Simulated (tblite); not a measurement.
C5H5N (charge +1 and doublet state).
Bonds: C1–C2 (double), C2–C3, C3–C4, C4–C5, C5–N6 (triple). Hydrogens: H7 on C1; H8, H9 on C3; H10, H11 on C4.
Bond orders are those of one Lewis drawing.

Computed with GFN2-xTB (tblite), gas phase: L-BFGS steps from a force-field or distance-geometry start until the largest atomic force falls under 0.01 eV/Å.

At the end of the run (lengths in Å): C1=C2 1.215, C3–H8 1.107, C2–C3 1.422, C1–H7 1.057, C3–C4 1.522, C5≡N6 1.137, C3–H9 1.104, C1–C2–C3 179.7°, C2–C3–C4 115.4°, C3–C4–C5 111.5°, C4–C5–N6 178.4°, C2–C3–C4–C5 66°, H10–C4–C3–C2 -175°, H8–C3–C4–C5 -173°.

**Question.** These geometries were met on the way; a selection of coordinates is given. Order them by energy above the end point, lowest first.
A. C1=C2 1.220, C3–H8 1.143, C2–C3 1.438, C1–H7 1.056, C3–C4 1.506, C5≡N6 1.158, C3–H9 1.083, C1–C2–C3 131.7°, C2–C3–C4 108.6°, C3–C4–C5 107.7°, C4–C5–N6 178.9°, C2–C3–C4–C5 67°, H10–C4–C3–C2 -171°, H8–C3–C4–C5 -173°
B. C1=C2 1.298, C3–H8 1.088, C2–C3 1.455, C1–H7 1.047, C3–C4 1.549, C5≡N6 1.163, C3–H9 1.122, C1–C2–C3 120.9°, C2–C3–C4 105.8°, C3–C4–C5 108.4°, C4–C5–N6 178.0°, C2–C3–C4–C5 60°, H10–C4–C3–C2 -177°, H8–C3–C4–C5 -172°
C. C1=C2 1.217, C3–H8 1.121, C2–C3 1.427, C1–H7 1.057, C3–C4 1.547, C5≡N6 1.136, C3–H9 1.113, C1–C2–C3 167.5°, C2–C3–C4 114.0°, C3–C4–C5 110.0°, C4–C5–N6 174.8°, C2–C3–C4–C5 83°, H10–C4–C3–C2 -156°, H8–C3–C4–C5 -165°
D. C1=C2 1.216, C3–H8 1.098, C2–C3 1.416, C1–H7 1.054, C3–C4 1.510, C5≡N6 1.137, C3–H9 1.094, C1–C2–C3 159.6°, C2–C3–C4 112.4°, C3–C4–C5 106.9°, C4–C5–N6 176.8°, C2–C3–C4–C5 80°, H10–C4–C3–C2 -159°, H8–C3–C4–C5 -174°
E. C1=C2 1.223, C3–H8 1.125, C2–C3 1.414, C1–H7 1.029, C3–C4 1.501, C5≡N6 1.132, C3–H9 1.085, C1–C2–C3 143.9°, C2–C3–C4 110.7°, C3–C4–C5 107.2°, C4–C5–N6 178.9°, C2–C3–C4–C5 72°, H10–C4–C3–C2 -166°, H8–C3–C4–C5 -174°

**Answer.** C (0.160 eV), D (0.295 eV), E (0.500 eV), A (0.853 eV), B (1.534 eV).

```tsv
step	E above end (eV)	rms distance from the end, all atoms (Å)	largest force (eV/Å)	rms shift of all bonds from the end (Å)
10	0.160	0.277	0.604	0.012
6	0.295	0.314	0.729	0.008
4	0.500	0.333	1.788	0.015
2	0.853	0.350	2.685	0.017
0	1.534	0.365	7.244	0.032
```

Rows stand in the order of the answer.

The GFN2-xTB geometry optimisation behind this (11 atoms in its input) took 0.25 s (wall time) on one thread of Arm Neoverse V2, with a peak memory of 0.18 GiB. The host was shared with other jobs.
